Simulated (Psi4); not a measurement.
# A workflow on H2O2S (SMILES O=[SH2]=O)

Wanted: a structure relaxation (r2SCAN-3c/def2-mTZVPP), then the harmonic vibrations, then a single-point energy (MP2/cc-pVTZ) of H2O2S. 

The calculation is run with Psi4 1.11.

## Step 1: Starting point

The species is H2O2S (5 atoms), typed as a singlet with charge 0. As SMILES, `O=[SH2]=O`. Geometry: relaxed at GFN2-xTB. The run starts from this shape.

Bond lengths: O1–S2 1.425 Å, S2–O3 1.425 Å, S2–H4 1.399 Å, S2–H5 1.399 Å. Angles: O1–S2–O3 121.4°, O1–S2–H4 107.9°, O1–S2–H5 107.9°, O3–S2–H4 107.9°, O3–S2–H5 107.9°, H4–S2–H5 102.1°.

## Step 2: A geometry optimisation at r2SCAN-3c/def2-mTZVPP (density fitting) (run 1)

Input file h2o2s.inp:

```
memory 1600 mb

molecule m {
  0 1
  O     -0.986390     0.275820     1.043450
  S      0.013430    -0.014140     0.070290
  O      1.269430    -0.576280     0.440760
  H     -0.558620    -0.842170    -0.901330
  H      0.262150     1.156770    -0.653170
}

set globals {
  reference    rks
  geom_maxiter 60
}

energy_value, wavefunction = optimize("r2scan-3c", return_wfn=True)
print_variables()
```

Launch:

```bash
$ psi4 -n 1 h2o2s.inp h2o2s.out
```

h2o2s.out:

```text
Psi4 1.11 release

gradient() will perform analytic gradient computation.

   => Loading Basis Set <=

    Name: DEF2-MTZVPP
    Role: ORBITAL
    Keyword: BASIS

   => R2SCAN3C: Empirical Dispersion <=

        a1 =       0.420000
        a2 =       5.650000
       alp =      16.000000
        s6 =       1.000000
        s8 =       0.000000
        s9 =       2.000000
        ga =       2.000000
        gc =       1.000000
        wf =       6.000000

         ---------------------------------------------------------
                                   SCF
                              RKS Reference
                        1 Threads,   1525 MiB Core
         ---------------------------------------------------------

  ==> Geometry <==

    Molecular point group: c1
    Full point group: C1

    Geometry (in Angstrom), charge = 0, multiplicity = 1:

[... 84 lines left out ...]
    Weights Tolerance      =       1.00E-15
[... 105 lines left out ...]
    Nuclear Repulsion Energy =            128.4534357219438050
[... 293 lines left out ...]
   @DF-RKS iter   0:  -549.68634909945320   -5.49686e+02   2.20646e-03
[... 30 lines left out ...]
    Empirical Dispersion Energy =           0.0114408741820430
[... 225 lines left out ...]
   @DF-RKS iter   4:  -549.71420247592630   -3.30573e-06   1.41909e-05 DIIS
[... 44 lines left out ...]
 Dipole Y            :         -0.1874242            0.4419288            0.2545046
[... 200 lines left out ...]
   @DF-RKS iter   8:  -549.71421682059940   -4.77485e-12   3.19977e-09 DIIS
[... 138 lines left out ...]
	   Step    Total Energy     Delta E     Max Force     RMS Force      Max Disp      RMS Disp
[... 140 lines left out ...]
    One-Electron Energy =               -1006.0427070594557790
[... 168 lines left out ...]
  "SCF TOTAL ENERGY"                      =>    -549.714217923746
[... 5 lines left out ...]
  Array Variable Map:
  ----------------------------------------------------------------------------
  "-D GRADIENT"                           =>      -0.000161202557 ... -0.000147204048 5 by 3
  "CURRENT DIPOLE"                        =>      -0.240151950794 ... -1.259276218538 1 by 3
  "CURRENT GRADIENT"                      =>       0.000054130633 ... -0.000016265583 5 by 3
  "DFT TOTAL GRADIENT"                    =>       0.000054130633 ... -0.000016265583 5 by 3
  "DISPERSION CORRECTION GRADIENT"        =>      -0.000010764307 ... -0.000000633241 5 by 3
  "R2SCAN3C DISPERSION CORRECTION GRADIENT" =>      -0.000010764307 ... -0.000000633241 5 by 3
  "SCF DIPOLE"                            =>      -0.240151950794 ... -1.259276218538 1 by 3
  "SCF TOTAL ENERGIES"                    =>    -549.713759602743 ... -549.714217923746 1 by 9
  "SCF TOTAL GRADIENT"                    =>       0.000054130633 ... -0.000016265583 5 by 3

    Psi4 run time: 0:01:16.92

[set-up sections that repeat, and orbital energies of the middle runs, are left out above]
```

On the terminal:

```text
Optimizer: Optimization complete!
```

Wall time 80 s (1 thread of AMD EPYC 7R43 (Zen 3), shared host); peak memory 0.85 GiB.

Step by step:

```
step  energy from the first frame kept (eV)  largest force (eV/Å)
   0                                 0.0000                2.6973
   1                                -0.1145                0.9024
   2                                -0.1297                0.1211
   3                                -0.1301                0.0282
   4                                -0.1301                0.0081
```

After the run. Bond lengths: O1–S2 1.465 Å, S2–O3 1.465 Å, S2–H4 1.377 Å, S2–H5 1.377 Å. Angles: O1–S2–O3 123.3°, O1–S2–H4 108.0°, O1–S2–H5 108.0°, O3–S2–H4 108.0°, O3–S2–H5 108.0°, H4–S2–H5 98.8°.

## Step 3: Vibrational wavenumbers at r2SCAN-3c/def2-mTZVPP (density fitting) (run 2)

Input file h2o2s.in:

```
memory 1600 mb

molecule {
  0 1
  O     -1.029120     0.291941     1.054267
  S      0.013690    -0.014483     0.071733
  O      1.311980    -0.592088     0.428855
  H     -0.545861    -0.801184    -0.910817
  H      0.243990     1.121702    -0.672206
}

set {
  reference                  rks
  t                          600.0
  rotational_symmetry_number 2
}

result = freq('r2scan-3c')
print_variables()
```

Launch:

```bash
$ psi4 -n 1 h2o2s.in h2o2s.out
```

h2o2s.out:

```text
Psi4 1.11 release

         ----------------------------------------------------------
                                   FINDIF
         ----------------------------------------------------------

  Using finite-differences of gradients to determine vibrational frequencies and
  normal modes. Resulting frequencies are only valid at stationary points.
    Generating geometries for use with 3-point formula.
    Displacement size will be 5.00e-03.
    Number of atoms is 5.
    Number of irreps is 1.
    Number of SALCs is 12.
    Translations projected? 1. Rotations projected? 0.
    Index of SALCs per irrep:
      1 :  0  1  2  3  4  5  6  7  8  9  10  11
    Number of SALCs per irrep:
      Irrep 1: 12
    Number of geometries (including reference) is 25.
    Number of displacements per irrep:
      Irrep 1: 24
 25 displacements needed ...

  //>>>>>>>>>>>>>>>>>>>>>>>>>>>>>>>>>>>//
  //    FiniteDifference Computations  //
  //<<<<<<<<<<<<<<<<<<<<<<<<<<<<<<<<<<<//

[... 660 lines left out ...]
    DFT Exchange-Correlation Energy =     -43.5668217811195220
[... 558 lines left out ...]
  Energy and wave function converged.
[... 556 lines left out ...]
   @DF-RKS iter   7:  -549.71421062455011   -1.57085e-05   4.68025e-05 DIIS
[... 540 lines left out ...]
   @DF-RKS iter   3:  -549.70014885125318   -2.63701e+00   2.51155e-03 DIIS/ADIIS
[... 550 lines left out ...]
                           Total Energy        Delta E     RMS |[F,P]|
[... 422 lines left out ...]
    Total Energy =                       -549.7142165224901191
[... 556 lines left out ...]
    One-Electron Energy =               -1006.0312022151165365
[... 526 lines left out ...]
  Energy and wave function converged.
[... 663 lines left out ...]
  "SCF DIPOLE"                            =>      -0.240151236112 ... -1.259277457366 1 by 3
[... 3 lines left out ...]
    Psi4 run time: 0:07:34.73

[set-up sections that repeat, and orbital energies of the middle runs, are left out above]
```

Standard output:

```text
Warning: used thermodynamics relations inappropriate for low-frequency modes: ['459.9406']
```

Run time: 7.6 min. Hardware: 1 thread of AMD EPYC 7R43 (Zen 3), shared host; peak memory 0.84 GiB.

## Step 4: The energy at MP2/cc-pVTZ (density fitting, density fitting for correlation) (run 3)

Input file h2o2s.inp:

```
memory 1.6 GB

molecule m {
  0 1
  O     -1.029120     0.291941     1.054267
  S      0.013690    -0.014483     0.071733
  O      1.311980    -0.592088     0.428855
  H     -0.545861    -0.801184    -0.910817
  H      0.243990     1.121702    -0.672206
  symmetry c1
}

set basis cc-pVTZ
set reference rhf
set freeze_core true

energy_value, wavefunction = energy('mp2', return_wfn=True)
```

Launch:

```bash
$ psi4 -i h2o2s.inp -o h2o2s.out -n 1
```

h2o2s.out:

```text
Psi4 1.11 release

    SCF Algorithm Type (re)set to DF.

   => Loading Basis Set <=

    Name: CC-PVTZ
    Role: ORBITAL
    Keyword: BASIS

         ---------------------------------------------------------
                                   SCF
                              RHF Reference
                        1 Threads,   1525 MiB Core
         ---------------------------------------------------------

  ==> Geometry <==

    Molecular point group: c1
    Full point group: C1

    Geometry (in Angstrom), charge = 0, multiplicity = 1:

[... 94 lines left out ...]
   @DF-RHF iter SAD:  -548.37939949070721   -5.48379e+02   0.00000e+00
[... 2 lines left out ...]
   @DF-RHF iter   3:  -548.40473706128239   -1.12393e-01   3.35655e-04 DIIS/ADIIS
[... 2 lines left out ...]
   @DF-RHF iter   6:  -548.40612681670348   -6.44387e-06   6.81802e-06 DIIS
[... 2 lines left out ...]
   @DF-RHF iter   9:  -548.40612800542578   -4.06123e-09   6.31202e-08 DIIS
[... 2 lines left out ...]
  Energy and wave function converged.
[... 33 lines left out ...]
    Nuclear Repulsion Energy =            125.4984564776183475
[... 2 lines left out ...]
    Total Energy =                       -548.4061280055034331
[... 16 lines left out ...]
 Dipole Z            :          0.6576608           -2.1823171           -1.5246563
[... 40 lines left out ...]
	-----------------------------------------------------------
	 ==================> DF-MP2 Energies <====================
	-----------------------------------------------------------
	 Reference Energy          =    -548.4061280055034331 [Eh]
	 Singles Energy            =      -0.0000000000000000 [Eh]
	 Same-Spin Energy          =      -0.1742044468288215 [Eh]
	 Opposite-Spin Energy      =      -0.5017655372801757 [Eh]
	 Correlation Energy        =      -0.6759699841089972 [Eh]
	 Total Energy              =    -549.0820979896124072 [Eh]
	-----------------------------------------------------------
	 ================> DF-SCS-MP2 Energies <==================
	-----------------------------------------------------------
	 SCS Same-Spin Scale       =       0.3333333333333333 [-]
	 SCS Opposite-Spin Scale   =       1.2000000000000000 [-]
	 SCS Same-Spin Energy      =      -0.0580681489429405 [Eh]
	 SCS Opposite-Spin Energy  =      -0.6021186447362108 [Eh]
	 SCS Correlation Energy    =      -0.6601867936791513 [Eh]
	 SCS Total Energy          =    -549.0663147991825781 [Eh]
	-----------------------------------------------------------

	total time  =          1 seconds =       0.02 minutes

    Psi4 run time: 0:00:04.05
```

It took 6.3 s on 1 thread of AMD EPYC 7R43 (Zen 3), shared host; peak memory 0.32 GiB.

## Step 5: Outcome

```
                                                                            quantity             value
                               run 1, r2SCAN-3c/def2-mTZVPP: total energy at the end     -549.71422 Eh
                                         run 1, r2SCAN-3c/def2-mTZVPP: dipole moment            3.32 D
                                           run 1, r2SCAN-3c/def2-mTZVPP: HOMO energy          -7.95 eV
                                           run 1, r2SCAN-3c/def2-mTZVPP: LUMO energy          -0.36 eV
                                         run 1, r2SCAN-3c/def2-mTZVPP: HOMO–LUMO gap           7.59 eV
                            run 2, r2SCAN-3c/def2-mTZVPP: lowest harmonic wavenumber          460 cm⁻¹
                           run 2, r2SCAN-3c/def2-mTZVPP: highest harmonic wavenumber         2428 cm⁻¹
                                     run 2, r2SCAN-3c/def2-mTZVPP: zero-point energy       71.7 kJ/mol
run 2, r2SCAN-3c/def2-mTZVPP: ideal-gas entropy at 600 K (symmetry number 2 as used)  70.3 cal/(mol K)
                                                    run 3, MP2/cc-pVTZ: total energy     -549.08210 Eh
                             run 3, MP2/cc-pVTZ: HOMO energy (Hartree–Fock orbitals)         -13.03 eV
                             run 3, MP2/cc-pVTZ: LUMO energy (Hartree–Fock orbitals)           2.56 eV
                           run 3, MP2/cc-pVTZ: HOMO–LUMO gap (Hartree–Fock orbitals)          15.59 eV
                     run 3, MP2/cc-pVTZ: correlation energy (7 core orbitals frozen)        -676.0 mEh
```

**Reading.** The optimisation (run 1, r2SCAN-3c/def2-mTZVPP) took 5 steps and changed the energy by -0.130 eV. All 9 modes are real, so the shape is a minimum at this level.
